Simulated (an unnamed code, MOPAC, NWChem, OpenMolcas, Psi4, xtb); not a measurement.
## How methods differ on C2H3F2 (SMILES [CH2]C(F)F)

The runs start from one conformer, not always the lowest.

C2H3F2, doublet, SMILES `[CH2]C(F)F`. Each level relaxes the structure for itself.

Quantity: the highest harmonic wavenumber at each level's own minimum, in cm⁻¹. The values are calculated.

```
                                 level            kind     program  value (cm⁻¹)
                                   AM1  semi-empirical       MOPAC          3242
                                 MNDOD  semi-empirical       MOPAC          3453
                               PM6-ORG  semi-empirical       MOPAC          2949
                              GFN1-xTB  semi-empirical         xtb          3230
                             UHF/3-21G    Hartree–Fock      NWChem          3467
      UHF/6-31G* (Cartesian functions)    Hartree–Fock  OpenMolcas          3467
U-r2SCAN-D4/def2-SVP (density fitting)        meta-GGA        Psi4          3303
   UB3LYP/6-31G* (spherical functions)   global hybrid      NWChem          3313
                    UPBE0-D4/def2-TZVP   global hybrid     unnamed          3310
```

Harmonic and unscaled. The values span 2949 to 3467 cm⁻¹.

Hardware: 1 to 2 threads of various AMD EPYC, Arm Neoverse and Intel Xeon processors. The unnamed code was a development build.
